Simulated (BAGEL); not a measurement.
**PBE0/6-31G(d) (density fitting with cc-pvqz-jkfit, spherical functions) run of C4H9NO (dimethylacetamide)**

What is the energy change on altering one bond length of C4H9NO (dimethylacetamide) at PBE0/6-31G* (density fitting with cc-pvqz-jkfit, spherical functions)? 

Program for the calculation: BAGEL 1.2.2.

1 further run of the same task is left out (it didn't finish).

### Step 1. The structure to begin with

The species is C4H9NO (15 atoms), meant as a singlet with charge 0. As SMILES, `CC(=O)N(C)C`. The shape is that of a PBE0-D4/def2-TZVP optimisation. This is one conformer, not always the lowest.

Bond lengths: C1–C2 1.511 Å, C2–O3 1.218 Å, C2–N4 1.363 Å, N4–C5 1.441 Å, N4–C6 1.438 Å, C1–H7 1.087 Å, C1–H8 1.092 Å, C1–H9 1.092 Å, C5–H10 1.087 Å, C5–H11 1.095 Å, C5–H12 1.095 Å, C6–H13 1.086 Å, C6–H14 1.096 Å, C6–H15 1.096 Å. Some angles: C1–C2–O3 120.6°, C1–C2–N4 117.5°, O3–C2–N4 121.9°, C2–N4–C5 119.3°, C2–N4–C6 125.2°, C5–N4–C6 115.5°, C2–C1–H7 107.2°, C2–C1–H8 111.8°, C2–C1–H9 111.8°, N4–C5–H10 108.6°.

### Step 2. The energy at PBE0/6-31G(d) (density fitting with cc-pvqz-jkfit, spherical functions)

job.json reads:

```json
{ "bagel" : [

{
  "title" : "molecule",
  "basis" : "6-31gs.json",
  "df_basis" : "cc-pvqz-jkfit",
  "angstrom" : true,
  "geometry" : [
    { "atom" : "C", "xyz" : [       0.037710,      -0.816600,       1.838930 ] },
    { "atom" : "C", "xyz" : [       0.749310,      -0.602340,       0.523060 ] },
    { "atom" : "O", "xyz" : [       1.855480,      -1.074700,       0.332620 ] },
    { "atom" : "N", "xyz" : [       0.105730,       0.133160,      -0.427340 ] },
    { "atom" : "C", "xyz" : [       0.747930,       0.362400,      -1.697140 ] },
    { "atom" : "C", "xyz" : [      -1.198020,       0.720150,      -0.277750 ] },
    { "atom" : "H", "xyz" : [       0.694270,      -1.415630,       2.464720 ] },
    { "atom" : "H", "xyz" : [      -0.908610,      -1.346310,       1.707190 ] },
    { "atom" : "H", "xyz" : [      -0.172530,       0.127980,       2.345820 ] },
    { "atom" : "H", "xyz" : [       1.720400,      -0.123270,      -1.686820 ] },
    { "atom" : "H", "xyz" : [       0.144230,      -0.048170,      -2.513750 ] },
    { "atom" : "H", "xyz" : [       0.877850,       1.435490,      -1.874130 ] },
    { "atom" : "H", "xyz" : [      -1.619020,       0.506000,       0.700100 ] },
    { "atom" : "H", "xyz" : [      -1.148400,       1.808690,      -0.397360 ] },
    { "atom" : "H", "xyz" : [      -1.886330,       0.333180,      -1.038140 ] }
  ]
},

{ "title" : "ks", "xc_func" : "pbe0" },

{ "title" : "print", "file" : "orbitals.molden", "orbitals" : true }

]}
```

The basis set 6-31G* is read from a file made from the Basis Set Exchange's data (not shown).

Run with:

```sh
BAGEL_NUM_THREADS=1 BAGEL job.json > job.out
```

The program printed:

```text
* using 1 threads per process

  ===============================================================
  ===============================================================

  *** Geometry ***

  { "atom" : "C", "xyz" : [      0.071262,     -1.543150,      3.475074 ] },
  { "atom" : "C", "xyz" : [      1.415991,     -1.138258,      0.988440 ] },
  { "atom" : "O", "xyz" : [      3.506349,     -2.030889,      0.628561 ] },
  { "atom" : "N", "xyz" : [      0.199801,      0.251636,     -0.807556 ] },
  { "atom" : "C", "xyz" : [      1.413383,      0.684837,     -3.207130 ] },
  { "atom" : "C", "xyz" : [     -2.263930,      1.360886,     -0.524871 ] },
  { "atom" : "H", "xyz" : [      1.311980,     -2.675153,      4.657646 ] },
  { "atom" : "H", "xyz" : [     -1.717024,     -2.544157,      3.226122 ] },
  { "atom" : "H", "xyz" : [     -0.326034,      0.241847,      4.432957 ] },
  { "atom" : "H", "xyz" : [      3.251085,     -0.232947,     -3.187628 ] },
  { "atom" : "H", "xyz" : [      0.272555,     -0.091028,     -4.750299 ] },
  { "atom" : "H", "xyz" : [      1.658896,      2.712683,     -3.541592 ] },
  { "atom" : "H", "xyz" : [     -3.059504,      0.956201,      1.322997 ] },
  { "atom" : "H", "xyz" : [     -2.170161,      3.417929,     -0.750902 ] },
  { "atom" : "H", "xyz" : [     -3.564647,      0.629619,     -1.961800 ] },

  Number of auxiliary basis functions:     1095

  Since a DF basis is specified, we compute 2- and 3-index integrals:
    o Being stored without compression. Storage requirement is 0.091 GB

  Number of basis functions:      102
  Number of electrons      :       48

    * METHOD: MOLECULE                             4.45

  *** Kohn-Sham DFT ***

    * Removing 31907 points whose weight is below 1.00e-10
    * Grid points: 191683

  === Nuclear Repulsion ===
   251.9754182574

       - DIIS with orbital gradients will be used.

  === KS iteration (pbe0 / 6-31gs.json) ===
      0       -211.59163345          0.18576439           2.14
      1       -226.20025839          0.12358648           2.08
      2       -186.81656534          0.18063375           2.08
      3       -255.28569882          0.16530092           2.01
      4       -272.12540140          0.13763784           2.06
      5       -274.34776334          0.12766712           2.00
      6       -272.65568594          0.12910152           2.12
      7       -229.16214253          0.15487270           2.19
      8       -280.32471065          0.07793277           2.06
      9       -286.77841033          0.03222018           2.10
     10       -286.66652412          0.03283140           2.07
     11       -287.44192588          0.00803063           2.08
     12       -287.47032752          0.00460285           2.04
     13       -287.48400293          0.00272638           2.08
     14       -287.48823448          0.00071576           2.08
     15       -287.48852752          0.00017710           2.01
     16       -287.48855029          0.00005259           2.01
     17       -287.48855191          0.00001721           2.11
     18       -287.48855204          0.00001119           2.05
     19       -287.48855214          0.00000210           2.01
     20       -287.48855214          0.00000096           2.06
     21       -287.48855214          0.00000030           2.06
     22       -287.48855214          0.00000018           2.05
     23       -287.48855214          0.00000008           2.22
     24       -287.48855214          0.00000002           2.22
     25       -287.48855214          0.00000002           2.13
     26       -287.48855214          0.00000000           2.03
    * SCF iteration converged.

    * Permanent dipole moment:
           (    1.274362,    -0.679490,     0.093975) a.u.

    * METHOD: KS                                  59.79

    * METHOD: PRINT                                0.07

  ===============================================================
```

It took 65 s on 1 thread of AMD EPYC, shared host; peak memory 0.9 GiB.

### Step 3. The distorted shape at the same level

dft.json reads:

```json
{ "bagel" : [

{
  "title" : "molecule",
  "basis" : "6-31gs.json",
  "df_basis" : "cc-pvqz-jkfit",
  "angstrom" : true,
  "geometry" : [
    { "atom" : "C", "xyz" : [       0.552561,      -1.404985,       2.599231 ] },
    { "atom" : "C", "xyz" : [       1.264161,      -1.190725,       1.283361 ] },
    { "atom" : "O", "xyz" : [       2.370331,      -1.663085,       1.092921 ] },
    { "atom" : "N", "xyz" : [       0.105730,       0.133160,      -0.427340 ] },
    { "atom" : "C", "xyz" : [       0.747930,       0.362400,      -1.697140 ] },
    { "atom" : "C", "xyz" : [      -1.198020,       0.720150,      -0.277750 ] },
    { "atom" : "H", "xyz" : [       1.209121,      -2.004015,       3.225021 ] },
    { "atom" : "H", "xyz" : [      -0.393759,      -1.934695,       2.467491 ] },
    { "atom" : "H", "xyz" : [       0.342321,      -0.460405,       3.106121 ] },
    { "atom" : "H", "xyz" : [       1.720400,      -0.123270,      -1.686820 ] },
    { "atom" : "H", "xyz" : [       0.144230,      -0.048170,      -2.513750 ] },
    { "atom" : "H", "xyz" : [       0.877850,       1.435490,      -1.874130 ] },
    { "atom" : "H", "xyz" : [      -1.619020,       0.506000,       0.700100 ] },
    { "atom" : "H", "xyz" : [      -1.148400,       1.808690,      -0.397360 ] },
    { "atom" : "H", "xyz" : [      -1.886330,       0.333180,      -1.038140 ] }
  ]
},

{ "title" : "ks", "xc_func" : "pbe0" },

{ "title" : "print", "file" : "orbitals.molden", "orbitals" : true }

]}
```

The basis set 6-31G* is read from a file made from the Basis Set Exchange's data (not shown).

Run with:

```sh
BAGEL_NUM_THREADS=1 BAGEL dft.json > dft.out
```

The program printed:

```text
* using 1 threads per process

  ===============================================================
  ===============================================================

  *** Geometry ***

  { "atom" : "C", "xyz" : [      1.044189,     -2.655037,      4.911835 ] },
  { "atom" : "C", "xyz" : [      2.388918,     -2.250144,      2.425201 ] },
  { "atom" : "O", "xyz" : [      4.479276,     -3.142775,      2.065321 ] },
  { "atom" : "N", "xyz" : [      0.199801,      0.251636,     -0.807556 ] },
  { "atom" : "C", "xyz" : [      1.413383,      0.684837,     -3.207130 ] },
  { "atom" : "C", "xyz" : [     -2.263930,      1.360886,     -0.524871 ] },
  { "atom" : "H", "xyz" : [      2.284908,     -3.787040,      6.094406 ] },
  { "atom" : "H", "xyz" : [     -0.744097,     -3.656044,      4.662882 ] },
  { "atom" : "H", "xyz" : [      0.646893,     -0.870039,      5.869718 ] },
  { "atom" : "H", "xyz" : [      3.251085,     -0.232947,     -3.187628 ] },
  { "atom" : "H", "xyz" : [      0.272555,     -0.091028,     -4.750299 ] },
  { "atom" : "H", "xyz" : [      1.658896,      2.712683,     -3.541592 ] },
  { "atom" : "H", "xyz" : [     -3.059504,      0.956201,      1.322997 ] },
  { "atom" : "H", "xyz" : [     -2.170161,      3.417929,     -0.750902 ] },
  { "atom" : "H", "xyz" : [     -3.564647,      0.629619,     -1.961800 ] },

  Number of auxiliary basis functions:     1095

  Since a DF basis is specified, we compute 2- and 3-index integrals:
    o Being stored without compression. Storage requirement is 0.091 GB

  Number of basis functions:      102
  Number of electrons      :       48

    * METHOD: MOLECULE                             4.35

  *** Kohn-Sham DFT ***

    * Removing 29349 points whose weight is below 1.00e-10
    * Grid points: 194241

  === Nuclear Repulsion ===
   220.0213068063

       - DIIS with orbital gradients will be used.

  === KS iteration (pbe0 / 6-31gs.json) ===
      0       -238.54460631          0.13456863           2.22
      1       -228.31057317          0.12536702           2.26
      2       -223.94083229          0.16854679           2.19
      3       -267.66518457          0.11503897           2.05
      4       -266.76393040          0.11397263           2.11
      5       -279.83611435          0.08418080           2.15
      6       -281.20466749          0.07942910           2.02
      7       -243.75802112          0.13939098           2.05
      8       -286.91370969          0.02233421           2.02
      9       -285.52548385          0.05167170           2.07
     10       -284.76220409          0.04481478           2.07
     11       -287.27513171          0.00606843           2.02
     12       -287.29507723          0.00359390           1.98
     13       -287.30595177          0.00162598           2.02
     14       -287.30787226          0.00064109           2.07
     15       -287.30830711          0.00012960           2.02
     16       -287.30830744          0.00013775           2.18
     17       -287.30832052          0.00005103           1.97
     18       -287.30832252          0.00001135           2.01
     19       -287.30832269          0.00000631           1.99
     20       -287.30832274          0.00000517           2.00
     21       -287.30832277          0.00000172           2.01
     22       -287.30832278          0.00000120           2.00
     23       -287.30832278          0.00000159           2.00
     24       -287.30832278          0.00000033           1.99
     25       -287.30832278          0.00000021           2.05
     26       -287.30832278          0.00000015           2.05
     27       -287.30832278          0.00000006           2.10
     28       -287.30832278          0.00000002           2.16
     29       -287.30832278          0.00000003           2.08
     30       -287.30832278          0.00000002           2.03
     31       -287.30832278          0.00000001           2.00
    * SCF iteration converged.

    * Permanent dipole moment:
           (    0.390859,     0.321451,    -1.192830) a.u.

    * METHOD: KS                                  69.49

    * METHOD: PRINT                                0.06

  ===============================================================
```

Run time: 74 s. Hardware: 1 thread of AMD EPYC, shared host; peak memory 0.91 GiB.

### Step 4. Results

Level: PBE0/6-31G* (density fitting with cc-pvqz-jkfit, spherical functions).

```
                                                         quantity          value
                                        first shape: total energy  -287.48855 Eh
                                       first shape: dipole moment         3.68 D
                                         first shape: HOMO energy       -6.63 eV
                                         first shape: LUMO energy        1.25 eV
                                       first shape: HOMO–LUMO gap        7.88 eV
                                    distorted shape: total energy  -287.30832 Eh
                                   distorted shape: dipole moment         3.29 D
                                     distorted shape: HOMO energy       -4.46 eV
                                     distorted shape: LUMO energy       -2.45 eV
                                   distorted shape: HOMO–LUMO gap        2.01 eV
energy change with the C2–N4 bond stretched from 1.363 to 2.454 Å       4.904 eV
```

What this shows: One bond (distorted shape) is far stretched, which a spin-restricted single reference describes badly; a broken-symmetry solution may lie lower. With the C2–N4 bond stretched from 1.363 to 2.454 Å the energy rises by 4.90 eV (113 kcal/mol). The first shape isn't relaxed at this level, so the change isn't measured from a minimum. A restricted reference can't describe the breaking bond well at this length.
